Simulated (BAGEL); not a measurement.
# CH8AlN (Al(NH2Me)H3): HF/6-31G(d) (density fitting with qzvpp-jkfit, spherical functions)

What is the vertical ionisation energy of CH8AlN (Al(NH2Me)H3) at HF/6-31G* (density fitting with qzvpp-jkfit, spherical functions)? 

Program for the calculation: BAGEL 1.2.2.

## Step 1: Starting point

The species is CH8AlN (11 atoms), meant as a singlet with charge 0. As SMILES, `[H][Al]([H])([H])<-[NH2]C`. The shape comes from GFN2-xTB, which is rough for such elements, and wasn't checked as a minimum.

Bond lengths: Al1–N2 2.045 Å, N2–C3 1.462 Å, N2–H4 1.019 Å, N2–H5 1.019 Å, C3–H6 1.093 Å, C3–H7 1.089 Å, C3–H8 1.089 Å, Al1–H9 1.571 Å, Al1–H10 1.571 Å, Al1–H11 1.573 Å. Some angles: Al1–N2–C3 111.7°, Al1–N2–H4 109.2°, Al1–N2–H5 108.8°, C3–N2–H4 110.2°, C3–N2–H5 110.2°, N2–Al1–H9 98.8°, N2–Al1–H10 98.6°, N2–Al1–H11 95.9°, N2–C3–H6 112.8°, N2–C3–H7 108.6°.

## Step 2: The energy at HF/6-31G(d) (density fitting with qzvpp-jkfit, spherical functions)

Input file calc.json:

```json
{ "bagel": [

{
  "title": "molecule",
  "basis": "6-31gs.json",
  "df_basis": "qzvpp-jkfit",
  "angstrom": true,
  "geometry": [
    { "atom": "Al", "xyz": [   -0.228910,   -0.372980,   -1.548970 ] },
    { "atom": "N", "xyz": [   -0.260040,   -0.444740,    0.494120 ] },
    { "atom": "C", "xyz": [    0.423760,    0.704220,    1.085500 ] },
    { "atom": "H", "xyz": [    0.174980,   -1.312080,    0.805550 ] },
    { "atom": "H", "xyz": [   -1.229600,   -0.476370,    0.806520 ] },
    { "atom": "H", "xyz": [    0.415960,    0.684390,    2.178010 ] },
    { "atom": "H", "xyz": [    1.452320,    0.716430,    0.729140 ] },
    { "atom": "H", "xyz": [   -0.060530,    1.613900,    0.734530 ] },
    { "atom": "H", "xyz": [    1.327020,   -0.388720,   -1.766180 ] },
    { "atom": "H", "xyz": [   -0.989030,    0.987290,   -1.747500 ] },
    { "atom": "H", "xyz": [   -1.025930,   -1.711340,   -1.770740 ] }
  ]
},
{
  "title": "hf"
},
{
  "title": "print",
  "file": "orbitals.molden",
  "orbitals": true
}

]}
```

The basis set 6-31G* is read from a file made from the Basis Set Exchange's data (not shown).

Command:

```console
BAGEL_NUM_THREADS=1 BAGEL calc.json > calc.out
```

Log:

```text
* using 1 threads per process

  ===============================================================
  ===============================================================

  *** Geometry ***

  { "atom" : "Al", "xyz" : [     -0.432577,     -0.704830,     -2.927129 ] },
  { "atom" : "N", "xyz" : [     -0.491404,     -0.840437,      0.933751 ] },
  { "atom" : "C", "xyz" : [      0.800790,      1.330783,      2.051298 ] },
  { "atom" : "H", "xyz" : [      0.330664,     -2.479472,      1.522269 ] },
  { "atom" : "H", "xyz" : [     -2.323607,     -0.900209,      1.524102 ] },
  { "atom" : "H", "xyz" : [      0.786050,      1.293310,      4.115842 ] },
  { "atom" : "H", "xyz" : [      2.744487,      1.353856,      1.377875 ] },
  { "atom" : "H", "xyz" : [     -0.114385,      3.049829,      1.388061 ] },
  { "atom" : "H", "xyz" : [      2.507704,     -0.734574,     -3.337596 ] },
  { "atom" : "H", "xyz" : [     -1.868996,      1.865708,     -3.302296 ] },
  { "atom" : "H", "xyz" : [     -1.938727,     -3.233964,     -3.346214 ] },

  Number of auxiliary basis functions:      424

  Since a DF basis is specified, we compute 2- and 3-index integrals:
    o Being stored without compression. Storage requirement is 0.013 GB

  Number of basis functions:       62
  Number of electrons      :       34

    * METHOD: MOLECULE                             0.15

  *** RHF ***

  === Nuclear Repulsion ===
   114.2742620534

      * DIIS with orbital gradients will be used.

  === RHF iteration (6-31gs.json) ===
      0       -338.76095873          0.01926357           0.03
      1       -338.84961271          0.00893009           0.03
      2       -338.86973578          0.00195368           0.03
      3       -338.87096295          0.00020475           0.03
      4       -338.87097862          0.00005489           0.03
      5       -338.87098002          0.00001468           0.03
      6       -338.87098014          0.00000446           0.03
      7       -338.87098015          0.00000095           0.03
      8       -338.87098015          0.00000017           0.03
      9       -338.87098015          0.00000006           0.03
     10       -338.87098015          0.00000002           0.03
     11       -338.87098015          0.00000000           0.03
    * SCF iteration converged.

    * Permanent dipole moment:
           (   -0.039190,    -0.048562,    -2.123230) a.u.

    * METHOD: HF                                   0.50

    * METHOD: PRINT                                0.01

  ===============================================================
```

Wall time 0.82 s (1 thread of Arm Neoverse V2, shared host); peak memory 0.081 GiB.

## Step 3: The doublet cation at the same level

Input file hf.json:

```json
{ "bagel": [

{
  "title": "molecule",
  "basis": "6-31gs.json",
  "df_basis": "qzvpp-jkfit",
  "angstrom": "true",
  "geometry": [
    { "atom": "Al", "xyz": [      -0.228910,      -0.372980,      -1.548970 ] },
    { "atom": "N", "xyz": [      -0.260040,      -0.444740,       0.494120 ] },
    { "atom": "C", "xyz": [       0.423760,       0.704220,       1.085500 ] },
    { "atom": "H", "xyz": [       0.174980,      -1.312080,       0.805550 ] },
    { "atom": "H", "xyz": [      -1.229600,      -0.476370,       0.806520 ] },
    { "atom": "H", "xyz": [       0.415960,       0.684390,       2.178010 ] },
    { "atom": "H", "xyz": [       1.452320,       0.716430,       0.729140 ] },
    { "atom": "H", "xyz": [      -0.060530,       1.613900,       0.734530 ] },
    { "atom": "H", "xyz": [       1.327020,      -0.388720,      -1.766180 ] },
    { "atom": "H", "xyz": [      -0.989030,       0.987290,      -1.747500 ] },
    { "atom": "H", "xyz": [      -1.025930,      -1.711340,      -1.770740 ] }
  ]
},

{
  "title": "uhf",
  "charge": 1,
  "nopen": 1
},

{
  "title": "print",
  "file": "orbitals.molden",
  "orbitals": "true"
}

]}
```

The basis set 6-31G* is read from a file made from the Basis Set Exchange's data (not shown).

Command:

```console
BAGEL_NUM_THREADS=1 BAGEL hf.json > hf.out
```

Log:

```text
* using 1 threads per process

  ===============================================================
  ===============================================================

  *** Geometry ***

  { "atom" : "Al", "xyz" : [     -0.432577,     -0.704830,     -2.927129 ] },
  { "atom" : "N", "xyz" : [     -0.491404,     -0.840437,      0.933751 ] },
  { "atom" : "C", "xyz" : [      0.800790,      1.330783,      2.051298 ] },
  { "atom" : "H", "xyz" : [      0.330664,     -2.479472,      1.522269 ] },
  { "atom" : "H", "xyz" : [     -2.323607,     -0.900209,      1.524102 ] },
  { "atom" : "H", "xyz" : [      0.786050,      1.293310,      4.115842 ] },
  { "atom" : "H", "xyz" : [      2.744487,      1.353856,      1.377875 ] },
  { "atom" : "H", "xyz" : [     -0.114385,      3.049829,      1.388061 ] },
  { "atom" : "H", "xyz" : [      2.507704,     -0.734574,     -3.337596 ] },
  { "atom" : "H", "xyz" : [     -1.868996,      1.865708,     -3.302296 ] },
  { "atom" : "H", "xyz" : [     -1.938727,     -3.233964,     -3.346214 ] },

  Number of auxiliary basis functions:      424

  Since a DF basis is specified, we compute 2- and 3-index integrals:
    o Being stored without compression. Storage requirement is 0.013 GB

  Number of basis functions:       62
  Number of electrons      :       34

    * METHOD: MOLECULE                             0.15

  *** Open-shell HF ***

  === Nuclear Repulsion ===
   114.2742620534

      * DIIS with orbital gradients will be used.

  === UHF iteration (6-31gs.json) ===
      0       -338.39302399          0.03723338           0.06
      1       -338.49944777          0.01768191           0.06
      2       -338.51872112          0.01004279           0.06
      3       -338.52582031          0.00202446           0.06
      4       -338.52729184          0.00092338           0.06
      5       -338.52767532          0.00043827           0.06
      6       -338.52777950          0.00015755           0.06
      7       -338.52781702          0.00009055           0.06
      8       -338.52784530          0.00002597           0.06
      9       -338.52784900          0.00001586           0.06
[... 23 lines of this table left out ...]
     33       -338.52785129          0.00000001           0.06
     34       -338.52785129          0.00000001           0.06
     35       -338.52785129          0.00000001           0.06
     36       -338.52785129          0.00000001           0.06
    * SCF iteration converged.

    * S^2 (UHF) is 0.7657

    * Permanent dipole moment:
           (    0.814125,     1.370534,     0.041839) a.u.

    * METHOD: UHF                                  2.42

    * METHOD: PRINT                                0.01

  ===============================================================
```

It took 2.7 s on 1 thread of Arm Neoverse V2, shared host; peak memory 0.081 GiB.

## Step 4: Outcome

Level: HF/6-31G* (density fitting with qzvpp-jkfit, spherical functions).

| quantity | value |
| --- | --- |
| singlet CH8AlN: total energy | -338.87098 Eh |
| singlet CH8AlN: dipole moment | 5.40 D |
| singlet CH8AlN: HOMO energy | -10.50 eV |
| singlet CH8AlN: LUMO energy | 3.22 eV |
| singlet CH8AlN: HOMO–LUMO gap | 13.72 eV |
| doublet cation: total energy | -338.52785 Eh |
| doublet cation: ⟨S²⟩ | 0.766 |
| vertical ionisation energy (to the doublet cation) | 9.337 eV |

**Reading.** Removing an electron at fixed nuclei costs 9.34 eV (215 kcal/mol). The negative HOMO energy of the first species, 10.50 eV, lies 1.16 eV above that difference.
